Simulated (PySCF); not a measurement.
Species: C3H7P.
Numbering: `[CH2:1]=[CH:2][PH:3][CH3:4]` (hydrogens: H5, H6 on C1; H7 on C2; H8 on P3; H9, H10, H11 on C4)

Cartesian coordinates in Å at the PBE0-D3(BJ)/def2-SVP level; atoms count from 1:
```xyz
11
C3H7P angstrom
C      1.9840   -0.1771   -0.6430
C      1.0041   -0.3369    0.2513
P     -0.2680    0.8851    0.7033
C     -1.8040   -0.0169    0.1778
H      2.0541    0.7202   -1.2668
H      2.7601   -0.9366   -0.7815
H      0.9861   -1.2531    0.8576
H     -0.1219    1.7224   -0.4454
H     -1.7366   -0.4292   -0.8390
H     -2.6592    0.6727    0.2370
H     -1.9922   -0.8381    0.8857
```

Level: CAM-B3LYP/def2-SVPD in PySCF, non-relativistic, on one gas-phase PBE0-D3(BJ)/def2-SVP geometry that isn't relaxed in the solvent. The solvent is an IEF-PCM continuum (cavity from Bondi-type radii × 1.2), and excitations are vertical TDDFT with non-equilibrium linear response and a frozen core. Specific hydrogen bonds and non-electrostatic terms are outside this model.

```json
{"run": "gas", "E − E(gas) (kcal/mol)": "0.00", "HOMO (eV)": "-7.86", "HOMO–LUMO gap (eV)": "8.66", "dipole (D)": "1.17", "lowest singlet (eV)": "5.67", "static polarisability (au)": "66.0"}
{"run": "P", "E − E(gas) (kcal/mol)": "-1.85", "HOMO (eV)": "-7.87", "HOMO–LUMO gap (eV)": "8.74", "dipole (D)": "1.48", "lowest singlet (eV)": "5.64", "static polarisability (au)": "84.0"}
{"run": "Q", "E − E(gas) (kcal/mol)": "-2.53", "HOMO (eV)": "-7.90", "HOMO–LUMO gap (eV)": "8.76", "dipole (D)": "1.61", "lowest singlet (eV)": "5.68", "static polarisability (au)": "91.7"}
```

**Question.** The runs were made in acetone and chloroform. Which run belongs to which solvent?

**Answer.** P = chloroform, Q = acetone. The dielectric constants are 4.711 (chloroform), 20.49 (acetone), and the energy falls further as ε rises. The optical constants n² used for the excitations are 2.09, 1.85 in the same order. In this model the ground state sees the solvent through ε alone.

**Question.** How constant is the ratio of the lowering to (ε − 1)/(2ε + 1)?

**Answer.** 
```json
{"solvent": "chloroform", "(ε − 1)/(2ε + 1)": "0.356", "E − E(gas) (kcal/mol)": "-1.85", "ratio (kcal/mol)": "-5.2", "polarisation term (kcal/mol)": "-2.06"}
{"solvent": "acetone", "(ε − 1)/(2ε + 1)": "0.464", "E − E(gas) (kcal/mol)": "-2.53", "ratio (kcal/mol)": "-5.4", "polarisation term (kcal/mol)": "-2.93"}
```

The ratio changes by +4.8 % in size from chloroform to acetone. The polarisation term is half the interaction of the solute with the induced surface charges.

Time and hardware: 3 timed runs behind this (TDDFT CAM-B3LYP/def2-SVPD; inputs of 11 atoms) took 10 to 15 s of wall time each, on one thread of Arm Neoverse V1. The hosts were shared with other jobs.
